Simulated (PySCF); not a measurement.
Gas-phase reaction: C3H4 (allene) + CH3COOH = CO2 + C4H8 (isobutene)

Computed with PySCF and rigid-rotor harmonic-oscillator thermochemistry at 1 bar. Table values come from the NASA 1993 polynomials. † marks an energy on the PBE0/def2-TZVP geometry and frequencies; other levels use their own. 6-31G* has spherical d functions here. All species are closed-shell singlets.

ωB97M-V/def2-TZVP† gives ΔH°(298 K) = -164.6 kJ.

Q: What does HF/6-31G* give, and where does the table lie?

A: HF/6-31G*: -188.4 kJ. Table: -169.3 kJ.
